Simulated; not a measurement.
Program: an electronic-structure code.

input.yaml

```yaml
crystal:
  periodic: [false, false, false]
  atoms:
    - { symbol: H, position_ang: [-0.0483, 0.0463, 0.2869] }
    - { symbol: Si, position_ang: [0.7988, 0.0539, -1.3869] }
    - { symbol: Cl, position_ang: [-0.3476, -1.1814, -2.502] }
    - { symbol: C, position_ang: [-0.7169, 0.0403, 1.5073] }
    - { symbol: H, position_ang: [0.7484, 1.3988, -1.9315] }
    - { symbol: H, position_ang: [2.1457, -0.4786, -1.2844] }
    - { symbol: H, position_ang: [-0.1053, -0.5345, 2.1818] }
    - { symbol: H, position_ang: [-0.8031, 1.0736, 1.8031] }
    - { symbol: H, position_ang: [-1.6717, -0.4184, 1.3256] }
magnetization:
  spin_polarized: true
  initial_magnetization: 1
basis:
  gaussian: { orbitals: "6-31G*" }
hamiltonian:
  xc: b3lyp
  dispersion: d4
md:
  timestep: 0.5
  n_steps: 25
  ensemble: nvt_langevin
  initial_velocities: maxwell_boltzmann
  seed: 567284
```

Run as:

```bash
$ dft run input.yaml --threads 1 --pin off --max-ram 2048MiB --backend cpu --events-out ev --progress --plain --runs-dir out
```

Question: What happens when this is run?

Answer: The input was rejected before any iteration.

```
Error: invalid value for `md.temperature`: is required — the nvt_* ensembles, npt_langevin and the maxwell_boltzmann velocity draw need a target temperature in K
```

Run time: the B3LYP-D4/6-31G* dynamics run behind this (9 atoms in its input) lasted 0.04 s of wall time on one thread of AMD EPYC 7B13 (Zen 3). The host was shared, so the time is rough. The program was a development build.
